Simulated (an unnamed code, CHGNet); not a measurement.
How well does each level of theory give the cohesive energy of rock-salt SrO?

Reference value: 5.23 ± 0.03 eV/atom (derived here from tabulated measurements, copied from a table, unchecked, brought to a static lattice with a Debye model, atoms in their spin–orbit ground levels; inputs from the CRC Handbook).

Problem. What do CHGNet 0.3.0, LDA, PBE, r²SCAN, PBE0 give, and how far is each from the reference?

Solution. 
```csv
level (code),value (eV/atom),cell (Å³/atom),error (eV/atom)
CHGNet 0.3.0 (CHGNet),4.98,17.62,-0.25
LDA (unnamed code),5.93,16.23,+0.70
PBE (unnamed code),5.09,17.52,-0.14
r²SCAN (unnamed code),5.29,17.17,+0.06
PBE0 (unnamed code),4.92,17.10,-0.31
```

Leaving aside CHGNet 0.3.0, which can be fitted to such values or carry a doubt: Nearest, and too close to rank with a margin of 0.10 eV/atom (twice that across the reference) picked here for doubts on the reference and the settings: r²SCAN (+0.06 eV/atom), PBE (-0.14 eV/atom). LDA (+0.70 eV/atom) lies farthest from it. Within 0.3 eV/atom: PBE, r²SCAN.

CHGNet 0.3.0: free atoms can lie outside what these potentials were trained on. CHGNet 0.3.0: the energies of CHGNet 0.3.0 hold corrections fitted to measured formation enthalpies. Each level is taken at its own relaxed cell. Cutoffs and k meshes differ between the levels. The unnamed code's density-functional and Hartree–Fock values are scalar-relativistic unless marked +SOC, with PAW data made under PBE.

Machine-learned potentials (CHGNet 0.3.0) are trained on DFT data, which may include these solids.

Differences are worked out from the printed values.

The unnamed code is an electronic-structure program.
